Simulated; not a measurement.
Computed with an electronic-structure code on PBE0-D4/def2-TZVP structures; ΔE is electronic, products minus reactants. CCSD(T)/CBS adds triple-zeta CCSD(T) − MP2 to the extrapolated MP2 energy (def2 sets, frozen cores). This one scheme is used for every species. Functionals use def2-TZVPP. B3LYP here is the variant with VWN-RPA as its local correlation; programs differ in this. Each species was taken in one conformer, which may not be the lowest.

Consider the substitution at a C–O bond: `O=COCC1CO1` + NH₃ → `NCC1CO1` + `O=CO`.

```
             level  ΔE (kJ/mol)
         r2SCAN-D4         -0.3
             B3LYP         -4.8
    MP2/def2-TZVPP         -2.0
SCS-MP2/def2-TZVPP         -1.6
   CCSD/def2-TZVPP         -1.9
CCSD(T)/def2-TZVPP         -0.1
      HF/CBS(def2)         -3.7
     MP2/CBS(def2)         -1.7
```

Question: What does CCSD(T)/CBS give? (Estimate.)

Answer: the program gave: +0.2 kJ/mol. The listed levels differ from it by -0.5, -5.0, -2.2, -1.8, -2.1, -0.3, -3.9, -1.9 kJ/mol.

Largest T1 diagnostic among the species: 0.016.

The D4 term adds +4.4 kJ/mol with B3LYP and +2.7 kJ/mol with PBE0; it sums over pairs of atoms, weighted by their polarisabilities, and B3LYP, whose exchange is more repulsive, gets the larger term.

CCSD(T)/CBS has its own doubt, a few kJ/mol and more with outer-core shells, so smaller differences from it don't rank the levels.

Wall-clock times of runs on species here (4 to 13 atoms): PBE0-D4/def2-TZVPP single point (4 runs), 0.46 to 3.1 s each on 2 to 4 threads, plus one NVIDIA H100 GPU for one of the runs; PBE0-D4/def2-TZVP vibrational analysis (2 runs), 7.5 to 51 s each on 2 threads. They ran on various AMD EPYC processors. The hosts and some GPUs were shared with other jobs. The program was a development build.
